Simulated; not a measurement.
# CH3Al (singlet): wave-function methods side by side at distance Al1–H3 = 5.477 Å, cc-pVDZ

An exercise on one series of results from a longer session: the logs are not shown, and one member is left open.

Program: an electronic-structure code, Gaussian basis. Level of theory: cc-pVDZ, core rule «outside noble gas», up to 6 orbitals frozen. These are calculated values, not measurements.

Plan: UHF; CCSD(T) on RHF; CCSD(T) on UHF; BCCD(T) on RHF; CISD; CCSDT(Q) on RHF; CCSDT(Q) on UHF; CASSCF and MRCISD+Q, 2 electrons in 2 orbitals; CASSCF and NEVPT2, 2 electrons in 2 orbitals.

23 further runs of the same task are left out: 2 for a known fault of the program, 16 that didn't finish, 5 set aside as unsound or not needed.

### What is computed

The geometry derives from a PBE0/def2-TZVP stationary point (not a proven minimum). One bond is set to the value named and the two fragments are kept rigid.

5 atoms, charge 0, spin multiplicity 1.

Atoms are counted from 1 here; the program's logs count them from 0.

Bond lengths: Al1–C2 1.845 Å, Al1–H4 1.583 Å, C2–H5 1.084 Å. Angles: C2–Al1–H4 115.2°, Al1–C2–H5 180.0°.

The first run:

File in.yaml:

```yaml
crystal:
  periodic: [false, false, false]
  atoms:
    - {symbol: Al, position_ang: [0.000000, -0.084552, 0.525658]}
    - {symbol: C, position_ang: [0.000000, -0.084552, -1.319389]}
    - {symbol: H, position_ang: [0.000000, 4.872463, 2.854935]}
    - {symbol: H, position_ang: [0.000000, -1.517028, 1.198772]}
    - {symbol: H, position_ang: [0.000000, -0.084552, -2.403078]}
basis:
  gaussian: {orbitals: cc-pVDZ}
magnetization: {spin_polarized: true, initial_magnetization: 0}
hamiltonian: {xc: hf}
output: {orbitals: {seedname: orbitals}}
```

On the command line:

```console
$ dft run in.yaml --threads 1 --pin off --events-out ev --progress --plain --max-ram 2393MiB
```

Among the steps run: UHF; CCSD(T) on RHF; CCSD(T) on UHF; BCCD(T) on RHF; CISD; CCSDT(Q) on RHF; CCSDT(Q) on UHF; CASSCF and MRCISD+Q, 2 electrons in 2 orbitals; CASSCF and NEVPT2, 2 electrons in 2 orbitals.

One of the session's tables, all rows but one given; the rest of the session is left out.

```
       method  from RCCSDT(Q) (meV)
          RHF                     ?
          UHF               +4338.2
         RMP2               +2981.3
         UMP2                +728.6
         CISD               +3026.7
        RCCSD               +1133.9
        UCCSD                -214.6
     RCCSD(T)                 -70.5
     UCCSD(T)                -355.9
      BCCD(T)                  -8.8
       RCCSDT                +304.6
       UCCSDT                -469.5
    RCCSDT(Q)                     0
    UCCSDT(Q)                -497.7
  CASSCF pair               +5958.8
  NEVPT2 pair               +1760.0
  MRCISD pair               +1116.2
MRCISD+Q pair                +496.7
```

Q: Estimate the row for RHF from the others.

The run gave: from RCCSDT(Q) (meV): +10188.7. In the column «from RCCSDT(Q) (meV)» it is the highest.

The program flags RCCSD(T), BCCD(T), RCCSDT(Q) as in doubt (see the logs), so the zero of the table is itself unsure.

Caveats from the session: The determinant is far from a pure spin state, so its energy mixes those of several spin states (harmless only where they are near-degenerate, as at dissociation). The report flags that the cluster equations may have other roots. The program flags RCCSD(T), BCCD(T), RCCSDT(Q) as in doubt, so the zero of the table is itself unsure. Warnings: restricted reference is unstable; spin contamination; large T1 diagnostic. Restricted and unrestricted rows rest on different reference determinants; where their highest levels disagree by more than a few hundredths of an eV, they describe different states and don't form one ladder. Warnings in the runs' records: large orbital response.

Cost: 9 timed runs behind this (inputs of 5 atoms) took 1.4 to 86 s of wall time each (median 6 s), on one thread of Arm Neoverse V1. Of these: BCCD(T)/cc-pVDZ, 6 s; CCSD(T)/cc-pVDZ (2 runs), 6.5 to 15 s each; CCSDT(Q)/cc-pVDZ (2 runs), 26 to 86 s each. The times give a sense of scale, and aren't a controlled comparison. The hosts were shared with other jobs. The program was a development build.
